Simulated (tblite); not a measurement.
# C3H4ClF (SMILES C/C(F)=C\Cl) at GFN1-xTB (GBSA cs2)

What is the energy change on altering one bond length of C3H4ClF at GFN1-xTB (GBSA cs2)? 

The calculation is run with tblite 0.8.0.

7 further runs of the same task are left out: 7 set aside as unsound or not needed.

## 1. Starting point

The species is C3H4ClF (9 atoms), meant as a singlet with charge 0. As SMILES, `C/C(F)=C\Cl`. Geometry: relaxed at GFN2-xTB.

Bond lengths: C1–C2 1.488 Å, C2–F3 1.352 Å, C2–C4 1.326 Å, C4–Cl5 1.714 Å, C1–H6 1.089 Å, C1–H7 1.086 Å, C1–H8 1.089 Å, C4–H9 1.077 Å. Some angles: C1–C2–F3 114.8°, C1–C2–C4 127.8°, F3–C2–C4 117.4°, C2–C4–Cl5 121.1°, C2–C1–H6 110.3°, C2–C1–H7 109.6°, C2–C1–H8 110.3°, C2–C4–H9 123.2°, Cl5–C4–H9 115.7°, H6–C1–H7 109.3°.

## 2. Energy and gradient at GFN1-xTB (GBSA cs2)

The input, script.py:

```python
"""GFN1-xTB energy and gradient with ASE"""
import json
import numpy as np
from ase import Atoms
from ase.units import Bohr
from tblite.ase import TBLite
from ase.units import Hartree
from ase.units import Debye

molecule = Atoms(["C", "C", "F", "C", "Cl", "H", "H", "H", "H"], positions=Bohr * np.array([
    [-0.266395, -2.121482, -0.413869],
    [0.982185, 0.361542, 0.018784],
    [3.533032, 0.317455, -0.128464],
    [-0.106732, 2.561637, 0.523076],
    [-3.327279, 2.823874, 0.750807],
    [-1.346260, -2.677950, 1.246860],
    [1.156588, -3.547923, -0.806308],
    [-1.565997, -2.000181, -2.004244],
    [0.940857, 4.283008, 0.813357],
]))
start = molecule.get_positions()

molecule.calc = TBLite(method="GFN1-xTB", solvation=("gbsa", "cs2"))
print(f"E: {molecule.get_potential_energy() / Hartree:.6f} Eh")
print(f"Dipole: {np.linalg.norm(molecule.get_dipole_moment()) / Debye:.4f} D")
print("Charges:", np.round(molecule.get_charges(), 4))
print("Forces (eV/angstrom):")
for a, F in zip(molecule, molecule.get_forces()):
    print(f"{a.symbol:<2} {F[0]:11.6f} {F[1]:11.6f} {F[2]:11.6f}")
json.dump(dict(energy=molecule.get_potential_energy(), forces=molecule.get_forces().tolist(), dipole=molecule.get_dipole_moment().tolist(), charges=molecule.get_charges().tolist(),
               symbols=molecule.get_chemical_symbols(), start=start.tolist(), final=molecule.positions.tolist()), open("results.json", "w"))
```

Launch:

```bash
python script.py
```

Log:

```text
------------------------------------------------------------
  cycle        total energy    energy error   density error
------------------------------------------------------------
      1     -17.83714974327  -1.7979722E+01   5.4989776E-01
      2     -17.87435921888  -3.7209476E-02   3.2805558E-01
      3     -17.87393955916   4.1965972E-04   6.1055429E-02
      4     -17.87567224255  -1.7326834E-03   1.4082445E-02
      5     -17.87592929294  -2.5705039E-04   1.9269144E-03
      6     -17.87593365580  -4.3628652E-06   6.0885021E-04
      7     -17.87593377475  -1.1894601E-07   3.0793164E-04
      8     -17.87593392512  -1.5037365E-07   3.7184154E-05
      9     -17.87593392640  -1.2802772E-09   4.6033647E-06
------------------------------------------------------------

 total:                                   0.004 sec
E: -17.875934 Eh
Dipole: 0.9381 D
Charges: [-0.1005  0.2263 -0.2721  0.0162 -0.1082  0.0572  0.061   0.057   0.0632]
Forces (eV/angstrom):
C     0.093393   -0.019900   -0.010590
C     0.092987    0.243439    0.044831
F    -0.146002   -0.066850   -0.006289
C     0.119565   -0.109227   -0.030337
Cl   -0.238374    0.013272    0.017979
H    -0.035378   -0.039002    0.067518
H     0.037617   -0.085469   -0.020368
H    -0.047933   -0.009414   -0.071315
H     0.124124    0.073152    0.008570
```

Wall time 0.18 s (1 thread of Arm Neoverse V1, shared host).

## 3. The distorted shape at the same level

The input, script.py:

```python
# GFN1-xTB energy and gradient with ASE
import json
import numpy as np
from ase import Atoms
from ase.units import Bohr
from tblite.ase import TBLite
from ase.units import Debye

mol = Atoms(["C", "C", "F", "C", "Cl", "H", "H", "H", "H"], positions=Bohr * np.array([
    [-0.266395, -2.121482, -0.413869],
    [0.982185, 0.361542, 0.018784],
    [3.789007, 0.313031, -0.143239],
    [-0.106732, 2.561637, 0.523076],
    [-3.327279, 2.823874, 0.750807],
    [-1.346260, -2.677950, 1.246860],
    [1.156588, -3.547923, -0.806308],
    [-1.565997, -2.000181, -2.004244],
    [0.940857, 4.283008, 0.813357],
]))
start = mol.get_positions()

mol.calc = TBLite(method="GFN1-xTB", solvation=("gbsa", "cs2"))
print(f"Potential energy: {mol.get_potential_energy():.6f} eV")
print(f"Dipole: {np.linalg.norm(mol.get_dipole_moment()) / Debye:.4f} D")
for a, q in zip(mol, mol.get_charges()):
    print(f"{a.symbol}{a.index + 1} {q:+.4f}")
print("Forces (eV/angstrom):")
for a, F in zip(mol, mol.get_forces()):
    print(f"{a.symbol:<2} {F[0]:11.6f} {F[1]:11.6f} {F[2]:11.6f}")
json.dump(dict(energy=mol.get_potential_energy(), forces=mol.get_forces().tolist(), dipole=mol.get_dipole_moment().tolist(), charges=mol.get_charges().tolist(),
               symbols=mol.get_chemical_symbols(), start=start.tolist(), final=mol.positions.tolist()), open("results.json", "w"))
```

Launch:

```bash
python script.py
```

Log:

```text
------------------------------------------------------------
  cycle        total energy    energy error   density error
------------------------------------------------------------
      1     -17.81655608968  -1.7953451E+01   5.4257352E-01
      2     -17.86426143201  -4.7705342E-02   3.2427044E-01
      3     -17.86399742236   2.6400966E-04   7.0847443E-02
      4     -17.86592891921  -1.9314969E-03   1.7934983E-02
      5     -17.86633325485  -4.0433564E-04   2.5894873E-03
      6     -17.86634068111  -7.4262532E-06   7.5756903E-04
      7     -17.86634091549  -2.3438491E-07   3.5817924E-04
      8     -17.86634113223  -2.1674061E-07   3.3050598E-05
      9     -17.86634113272  -4.8520477E-10   8.8584518E-06
------------------------------------------------------------

 total:                                   0.004 sec
Potential energy: -486.167905 eV
Dipole: 1.6205 D
C1 -0.0916
C2 +0.2068
F3 -0.3180
C4 +0.0365
Cl5 -0.0846
H6 +0.0588
H7 +0.0653
H8 +0.0586
H9 +0.0682
Forces (eV/angstrom):
C     0.418535    0.091408   -0.004184
C     2.282019    0.161255   -0.091116
F    -3.237792    0.052581    0.185539
C     0.505714   -0.256856   -0.081379
Cl   -0.081856   -0.037339   -0.000708
H    -0.005567   -0.014867    0.085505
H     0.025880   -0.118315   -0.026698
H    -0.019036    0.022054   -0.082024
H     0.112103    0.100078    0.015063
```

Run time: 0.18 s. Hardware: 1 thread of Arm Neoverse V1, shared host.

## 4. Results

Level: GFN1-xTB (GBSA cs2).

```
                                                         quantity         value
                                        first shape: total energy  -17.87593 Eh
                                       first shape: dipole moment        0.94 D
                            first shape: largest force on an atom    0.264 eV/Å
                                    distorted shape: total energy  -17.86634 Eh
                                   distorted shape: dipole moment        1.62 D
                        distorted shape: largest force on an atom    3.244 eV/Å
energy change with the C2–F3 bond stretched from 1.352 to 1.488 Å      0.261 eV
```

**Reading.** With the C2–F3 bond stretched from 1.352 to 1.488 Å the energy rises by 0.26 eV (6.0 kcal/mol). The first shape isn't relaxed at this level, so the change isn't measured from a minimum. The largest force (first shape) is 0.26 eV/Å: the shape isn't a stationary point for this species at this level. Mulliken charges (distorted shape) run from -0.32 on F3 to +0.21 on C2.
